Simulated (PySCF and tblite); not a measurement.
pyrrolidine, C₄H₉N, numbered as in [CH2:1]1[CH2:2][CH2:3][NH:4][CH2:5]1.

First level. Level: PBE0-D3(BJ)/def2-TZVP (IEF-PCM, chloroform)//PBE0-D3(BJ)/def2-SVP, thermal terms from GFN2-xTB, symmetry numbers and mirror pairs counted. Conformers within 1 kcal/mol (GFN2-xTB free energy) were kept, 3 at most. GIAO shieldings: PBE0/pcSseg-1 (IEF-PCM, chloroform). Shifts are against TMS (¹H), TMS (¹³C), NH3 (¹⁵N) at the same level. Programs: PySCF with density fitting and tblite.

It gives, at 298.15 K, with 2 conformers (largest weight 63 %): ¹H: 2.70 (H3/H5, 4H), 1.49 (H1/H2, 4H) ppm. ¹³C: 50.2 (C3/C5), 26.0 (C1/C2) ppm. ¹⁵N: 58.7 (N4) ppm.

Second level: PBE0-D3(BJ)/def2-SVP geometries, energies B3LYP-D3(BJ)/cc-pVDZ (IEF-PCM, tetrahydrofuran), shieldings PBE0/pcSseg-1 (IEF-PCM, tetrahydrofuran), on up to 3 of the same conformers.

How do the averaged shifts change?


| signal | first | second | change (ppm) |
| --- | --- | --- | --- |
| H1/H2 | 1.49 | 1.49 | -0.01 |
| H3/H5 | 2.70 | 2.69 | -0.01 |
| C1/C2 | 26.0 | 26.3 | 0.4 |
| C3/C5 | 50.2 | 50.6 | 0.3 |
| N4 | 58.7 | 59.0 | 0.3 |

The largest weight becomes 51 %.

H on N, O and S are left out: they exchange, and hydrogen bonds move them by several ppm. Unscaled ¹⁵N shifts at such levels can be off by tens of ppm; differences between conformers or isomers are more reliable. Shifts are unscaled: against experiment ¹³C can be off by 15 ppm or more and ¹H by 0.8 ppm.


¹⁵N shifts are against a computed isolated NH3 molecule, about 20 ppm from the liquid.

Of two timed runs behind this (inputs of 14 atoms), the shorter needed 25 s of wall time and the longer 42 s, on one thread of Arm Neoverse V1. The hosts were shared, so the times are rough.
